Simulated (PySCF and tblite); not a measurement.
Values are calculated unless marked as measured or tabulated.
4 constitutional isomers of C₅H₅N:

| isomer | SMILES |
| --- | --- |
| A | [cH:1]1[cH:2][cH:3][n:4][cH:5][cH:6]1 |
| B | [CH2:1]=[C:2]1[CH:3]=[CH:4][N:5]=[CH:6]1 |
| C | [NH:1]=[C:2]1[CH:3]=[CH:4][CH:5]=[CH:6]1 |
| D | [CH2:1]=[C:2]1[CH:3]=[CH:4][CH:5]=[N:6]1 |

Each isomer is a Boltzmann average at 298.15 K over at most 6 conformers: GFN2-xTB geometries, energies B3LYP/def2-TZVP (IEF-PCM, chloroform) (D3(BJ) added where defined), GIAO shieldings mPW1PW91/pcSseg-1 (IEF-PCM, chloroform), GFN2-xTB thermal terms. Programs: PySCF with density fitting and tblite.

Problem. What shifts does each isomer give (ppm; of two unlike H on one atom, a is the less shielded)?

Solution. 
A: ¹H (against TMS): 8.98 (H3/H5, 2H), 8.18 (H1, 1H), 7.66 (H2/H6, 2H). ¹³C (against TMS): 156.7 (C3/C5), 144.2 (C1), 130.4 (C2/C6).

B: ¹H (against TMS): 7.93 (H6, 1H), 7.59 (H4, 1H), 7.07 (H1a, 1H), 6.93 (H1b, 1H), 6.50 (H3, 1H). ¹³C (against TMS): 165.4 (C6), 156.7 (C4), 156.5 (C2), 144.0 (C1), 122.9 (C3).

C: ¹H (against TMS): 7.18 (H4, 1H), 7.13 (H5, 1H), 6.33 (H3, 1H), 5.59 (H6, 1H). ¹³C (against TMS): 189.2 (C2), 151.3 (C4), 150.3 (C5), 135.5 (C3), 124.2 (C6). H not on carbon is left out.

D: ¹H (against TMS): 8.33 (H5, 1H), 7.49 (H3, 1H), 6.94 (H4, 1H), 6.93 (H1a, 1H), 6.67 (H1b, 1H). ¹³C (against TMS): 173.7 (C5), 168.8 (C2), 146.3 (C3), 141.0 (C1), 136.4 (C4).

Shifts are unscaled: against experiment ¹³C can be off by 15 ppm or more and ¹H by 0.8 ppm.

Timing: the calculation behind this (11 atoms in its input) took 1.9 min of wall time on one thread of Arm Neoverse V1, with a peak memory of 0.79 GiB. The host was shared, so the time is rough.
